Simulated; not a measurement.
## CsS₂: from a trial structure to a relaxed crystal

These are results of an electronic-structure code, DFT PBE, scalar-relativistic, plane waves, PAW, not measurements.

CsS₂ was placed on the sites of a reported CrSi2 cell (P6_222, No. 180), with Cs in place of Cr, S in place of Si, at a guessed volume.

The final relaxation ran on this input, with the default PAW datasets:

```yaml
crystal:
  lattice:
    - [6.5192563442, 0.0, 0.0]
    - [-3.2596281721, 5.6458416079, 0.0]
    - [0.0, 0.0, 9.6655892418]
  atoms:
    - { symbol: Cs, position: [0.5, 0.5, 0.8333333333] }
    - { symbol: Cs, position: [0.0, 0.5, 0.1666666667] }
    - { symbol: Cs, position: [0.5, 0.0, 0.5] }
    - { symbol: S, position: [0.0887881157, 0.9112118843, 0.8333333333] }
    - { symbol: S, position: [0.1775762315, 0.0887881157, 0.1666666667] }
    - { symbol: S, position: [0.0887881157, 0.1775762315, 0.5] }
    - { symbol: S, position: [0.9112118843, 0.0887881157, 0.8333333333] }
    - { symbol: S, position: [0.8224237685, 0.9112118843, 0.1666666667] }
    - { symbol: S, position: [0.9112118843, 0.8224237685, 0.5] }
basis:
  ecutwfc: 420
kpoints:
  mp_grid: { grid: [6, 6, 4] }
hamiltonian:
  xc: pbe
scf:
  occupations: { method: gaussian, width: 0.1 }
output:
  forces: true
  stress: true
  eigenvalues: true
relax:
  adjacent_minimum: "off"
  f_tol: 0.01
  max_steps: 80
  cell: { stress_tol: 0.05 }
```

Launched as:

```bash
dft run input.yaml --threads 1 --pin off --max-ram 2560MiB --backend cpu --events-out ev --progress --plain --runs-dir out
```

It took 2.4 min on 1 thread of Arm Neoverse V1 (shared host), peak memory 0.6 GiB.

End of the output:

```
SCF converged after 5 iterations
Free energy (F): -22428.896530 eV
Harris-Foulkes:  -22428.896530 eV  (|F-HF|=7.28e-12)
Internal energy: -22428.865399 eV  (E = F + TS)
E sigma→0 (E₀):  -22428.880965 eV
Entropy (-TS):   -0.031131 eV (-3.459 meV/atom)
Fermi energy:    3.153467 eV
--- Per-component energies (eV) ---
  E_band       = -292.110092
  E_kinetic    = 1064.759376
  E_local      = -2146.713156  (includes V_loc(G=0)·N_el)
  E_nonlocal   = 261.919903
  E_hartree    = 759.938961
  E_xc         = -1103.104596
  E_vxc        = -900.276584  (∫ρ·V_xc dr)
  E_paw        = -18801.532843  (= ΣΔE_a)
  E_vpaw       = -91.677467  (= ΣTr[D̂ρ^β])
  E_aug_tail   = 0.000005  (compensation charges beyond the density's cutoff)
  E_ewald      = -2464.133050
  E_smearing   = -0.031131  (= −TS)
  E_closure    = 0.000000  (closes the sum)
  Σ components = -22428.896530   (vs F -22428.896530, Δ=0.00e0)
--- Forces (eV/Å), atoms counted from 1 ---
  atom   1  Cs     0.00000000     0.00000000     0.00000000
  atom   2  Cs     0.00000000     0.00000000     0.00000000
  atom   3  Cs     0.00000000     0.00000000     0.00000000
  atom   4  S      0.00107505    -0.00062068     0.00000000
  atom   5  S      0.00107505     0.00062068     0.00000000
  atom   6  S      0.00000000     0.00124136     0.00000000
  atom   7  S     -0.00107505     0.00062068     0.00000000
  atom   8  S     -0.00107505    -0.00062068     0.00000000
  atom   9  S      0.00000000    -0.00124136     0.00000000
  max |Σ_I F_I| component: 5.85e-18 eV/Å
--- Stress (GPa, compression-positive) ---
        0.000491       0.000000       0.000000
        0.000000       0.000491       0.000000
        0.000000       0.000000       0.003841
  P = ⅓ Tr σ = 0.0016 GPa (0.016 kbar)
--- Relaxed structure (3 steps of the walk, 3 accepted, 1 SCFs on fresh bases) ---
  F+E_penalty+E_count = -22428.89652990 eV   max|allowed force component| = 1.241e-3 eV/Å   (the final SCF, on the basis selected at the relaxed cell)
  cell:  # Å, volume = 359.3117 Å³
    - [6.532707, 0.0, 0.0]
    - [-3.266354, 5.657490, 0.000000]
    - [0.0, 0.000000, 9.721971]
  atoms:
    - { symbol: Cs, position: [0.5, 0.5, 0.833333] }
    - { symbol: Cs, position: [0.000000, 0.5, 0.166667] }
    - { symbol: Cs, position: [0.5, 0.000000, 0.500000] }
    - { symbol: S, position: [0.088587, 0.911413, 0.833333] }
    - { symbol: S, position: [0.177174, 0.088587, 0.166667] }
    - { symbol: S, position: [0.088587, 0.177174, 0.500000] }
    - { symbol: S, position: [0.911413, 0.088587, 0.833333] }
    - { symbol: S, position: [0.822826, 0.911413, 0.166667] }
    - { symbol: S, position: [0.911413, 0.822826, 0.500000] }
```

Total energies depend on the potentials used, so only differences within one code and one set of settings carry meaning.

The result has space group P6_222 (No. 180). Cs is coordinated by 4 S at 3.42 Å; S is coordinated by 1 S at 2.00 Å.

Against the elements it lies at -0.47 eV/atom. Formation energies are uncorrected and refer to the elements' standard structures at the same level.

For metals, differences of a few meV/atom aren't resolved.

Symmetry constrained the relaxation, so the result can be a saddle point.